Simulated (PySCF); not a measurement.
Atom-mapped SMILES (the numbers label the heavy atoms): `[CH3:1][CH2:2][CH:3]([Cl:4])[Cl:5]`. Hydrogens are named by the atom that carries them.

Calculated, not measured (PySCF 2.14): geometry from PBE0-D3(BJ)/def2-TZVP, σ from GIAO-PBE0/pcSseg-2. Equivalent nuclei averaged, isolated molecule, a single conformation, relativity neglected.

**Question.** Predict the 2D correlation tables (HSQC, COSY, HMBC).

**Answer.** 

HSQC (one-bond C–H):
```
          δH         δC
5.67 (H(C3))  89.7 (C3)
2.09 (H(C2))  42.7 (C2)
1.06 (H(C1))  14.1 (C1)
```

COSY cross peaks (H two or three bonds apart, from the bond graph; peaks can be absent where the dihedral angle is near 90°):
```
          δH            δH
5.67 (H(C3))  2.09 (H(C2))
2.09 (H(C2))  1.06 (H(C1))
```

HMBC (two and three bonds, from the bond graph):
```
          δH                    δC
5.67 (H(C3))  42.7 (C2), 14.1 (C1)
2.09 (H(C2))  89.7 (C3), 14.1 (C1)
1.06 (H(C1))  89.7 (C3), 42.7 (C2)
```

Scale: ¹H (σ = 31.52 ppm) and ¹³C (σ = 186.03 ppm) against TMS (reference shieldings calculated alike).

Short H···H contacts in this conformer between protons four or more bonds apart (candidates for NOE cross peaks, intensity ∝ r⁻⁶): H(C1)···H(C3) 2.57 Å.

Carbons that carry Cl, above all several Cl atoms, come out too deshielded, partly because spin–orbit coupling is missing. Shifts are as computed. Against solution values, carbons near 30 ppm lie about +3 ppm off and those near 130 ppm about +9 ppm; carbons on Cl a further +4 ppm. Of 1211 compounds with measured shifts, 218 miss one by over three times the rms of a fit or turn the order of signals round; such compounds aren't used in these exercises.

Timing: the PBE0/pcSseg-2 NMR shielding run behind this (11 atoms in its input) took 18 s on one thread of AMD EPYC 9R45, with a peak memory of 1.2 GiB. The host was shared with other jobs, which can slow a run.
